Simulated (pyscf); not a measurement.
HO–Be–O–Si(Cl)(Cl)–Cl + hydrogen chloride (HCl) → HO–Be–Cl + HO–Si(Cl)(Cl)–Cl (multi-bond step; singlet surface; Be–O, Cl–H, Cl–Si broken, Be–Cl, H–O, Cl–Si formed). PySCF, gas phase, ωB97X-D3(BJ)/def2-SVP geometries. Energies in eV from the separated reactants. The HO–Be–O–Si(Cl)(Cl)–Cl structure used has threefold symmetry and keeps two small imaginary modes (29i and 27i cm⁻¹), so it is not a confirmed minimum.

```json
[
 {"level": "PBE/def2-TZVP", "barrier": "[?]", "reaction energy": "+0.04"},
 {"level": "r²SCAN/def2-TZVP", "barrier": "0.60", "reaction energy": "+0.06"},
 {"level": "B3LYP-D3(BJ)/def2-TZVP", "barrier": "[?]", "reaction energy": "[?]"},
 {"level": "PBE0-D3(BJ)/def2-TZVP", "barrier": "0.56", "reaction energy": "+0.06"},
 {"level": "ωB97M-D3(BJ)/def2-TZVP", "barrier": "0.75", "reaction energy": "+0.09"},
 {"level": "HF/def2-TZVP", "barrier": "1.84", "reaction energy": "+0.12"}
]
```

Task: Some entries are withheld; supply them.

Result: 
- PBE/def2-TZVP, barrier: 0.53
- B3LYP-D3(BJ)/def2-TZVP, barrier: 0.76
- B3LYP-D3(BJ)/def2-TZVP, reaction energy: +0.15

The functionals in the table span 0.23 eV in this barrier, from PBE to B3LYP-D3(BJ). On the reactant side the descent ends in an adduct with a Be–Cl contact (not fully relaxed), 0.20 eV under the separated species and 0.81 eV under the saddle at ωB97X-D3(BJ)/def2-TZVP. On the product side the descent ends in an adduct with a Be–O contact, 0.63 eV under the separated products and 1.16 eV under the saddle at ωB97X-D3(BJ)/def2-TZVP. What is counted as broken (Be–O) persists as a longer contact in the product adduct; parting that adduct is a step of its own. At ωB97X-D3(BJ)/def2-TZVP the barrier from the zero used here is 0.61 eV. This is the saddle that the search found; another between the same sides may lie lower.
